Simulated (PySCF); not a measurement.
Isomers of C3H6S.

All values: CAM-B3LYP/def2-SVPD (PySCF) at PBE0-D3(BJ)/def2-SVP geometries, gas phase, one conformer each. Core orbitals are frozen in the response; Δα² is half the sum of the squared differences of the principal polarisabilities.

(1) Rank by HOMO energy, lowest first.
A. `[CH2:1]=[CH:2][S:3][CH3:4]` with C1–C2–S3–C4 -179°
B. `[SH:1][CH:2]1[CH2:3][CH2:4]1` with H–S1–C2–C3 -36°
C. thioacetone, `CC(=S)C`

(2) Rank by HOMO–LUMO gap, highest first.
A. `C[C@H]1CS1`
B. `[CH2:1]=[CH:2][S:3][CH3:4]` with C1–C2–S3–C4 -179°
C. `CC(C)=S` (thioacetone)

(3) Rank by vertical ionisation energy (ΔSCF), highest first.
A. `[SH:1][CH:2]1[CH2:3][CH2:4]1` with H–S1–C2–C3 -36°
B. `[CH2:1]=[CH:2][S:3][CH3:4]` with C1–C2–S3–C4 -179°
C. thioacetone, `CC(C)=S`

Answers

(1) B (-7.91 eV), C (-7.68 eV), A (-7.39 eV).

(2) A (8.92 eV), B (8.47 eV), C (6.83 eV).

(3) A (8.91 eV), C (8.59 eV), B (8.28 eV).

All values together:

```tsv
SMILES	μ (D)	HOMO (eV)	LUMO (eV)	α (Å³)	Δα (Å³)	ΔSCF removal energy (eV)
C=CSC	1.62	-7.39	1.08	9.09	5.61	8.28
SC1CC1	1.66	-7.91	1.10	8.30	2.08	8.91
C[C@H]1CS1	2.09	-7.88	1.04	8.34	2.07	8.87
CC(C)=S	2.99	-7.68	-0.85	8.95	4.02	8.59
C1CSC1	1.99	-7.67	0.86	8.15	1.66	8.67
```

Conformers: `[CH2:1]=[CH:2][S:3][CH3:4]` with C1–C2–S3–C4 -179°; `[SH:1][CH:2]1[CH2:3][CH2:4]1` with H–S1–C2–C3 -36°.

Q: By how much does the ΔSCF value exceed −ε(HOMO) over the species that have both?

A: By 0.89 to 1.01 eV, 0.96 eV on average, over 5 species.

Time and hardware: 5 timed runs behind this (TDDFT CAM-B3LYP/def2-SVPD; inputs of 10 atoms) took 18 to 32 s of wall time each (median 20 s), on one thread of Arm Neoverse V1 or Arm Neoverse V2 (where recorded). Some hosts were shared with other jobs.
